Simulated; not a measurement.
System: C$_{3}$H$_{5}$, charge 0, doublet. C3H5 (SMILES [CH2]C=C, doublet).
B3LYP-D3(BJ)/def2-TZVP minimum from the program:
```xyz
8

C      1.2292     0.0009    -0.1567
C     -0.0488     0.4045     0.1708
H      1.4133    -0.9793    -0.5791
H      2.0821     0.6464    -0.0030
H     -0.1688     1.3993     0.5910
C     -1.1860    -0.3590     0.0054
H     -2.1618     0.0141     0.2819
H     -1.1312    -1.3584    -0.4082
```
Charge 0, spin multiplicity 2.

Atomisation energy term by term, kcal/mol (programs: the program). UHF or UKS for unpaired electrons; spin-orbit terms are left out. Cores are frozen in correlated methods. Rows without X2C or -DK are non-relativistic. CBS(X,Y): correlation extrapolated as X^-3, Hartree-Fock from the larger set. A bracket is a step between two methods taken in the basis named. 'core' is core correlation in cc-pwCVTZ, 'X2C' scalar relativity in cc-pVTZ-DK, both at CCSD(T). For partners of very few electrons the exact lower level stands in for a higher one. The UHF reference of C3H5 ([CH2]C=C, doublet) is spin-contaminated (<S^2> up to 0.20 over the pure value in the sets run).

```
term                                                basis  kcal/mol
-----------------------  --------------------------------  --------
Hartree-Fock                                      cc-pVQZ    589.43
CCSD correlation                     CBS(cc-pVTZ,cc-pVQZ)    163.73
(T)                                  CBS(cc-pVTZ,cc-pVQZ)     10.39
CCSDT(Q) - CCSD(T)                                cc-pVDZ      0.90
core correlation                                cc-pwCVTZ      3.31
scalar relativity                         X2C, cc-pVTZ-DK     -0.50
minus zero-point energy  B3LYP-D3(BJ)/def2-TZVP, harmonic    -41.45
sum: D0                                                       725.8
```
